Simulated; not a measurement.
bcc Y (model structure)

Method: PBE-D3(BJ) (plane waves, PAW).

Run with plane-wave cutoff 500 eV, 26×26×26 k mesh, Fermi–Dirac smearing 0.1 eV, scalar-relativistic PAW data made under PBE.

Cell (relaxed at this level):

```
Y
1.0
   -1.99317     1.99317     1.99317
    1.99317    -1.99317     1.99317
    1.99317     1.99317    -1.99317
Y
1
Direct
  0.00000   0.00000   0.00000
```

```
Quantity          Value
--------  -------------
band gap  zero (no gap)
```

Note: the relaxation could raise the start's symmetry but not lower it, so the cell can be a saddle point.

Spin–orbit coupling is not included.

Computing time: about 60 core-seconds (a rough figure).

A model structure was made by putting elements into a prototype or built by hand; it is no filed structure, need not be a known phase, and can be a saddle point held by its symmetry.

The program is a quantum-chemistry and plane-wave code.
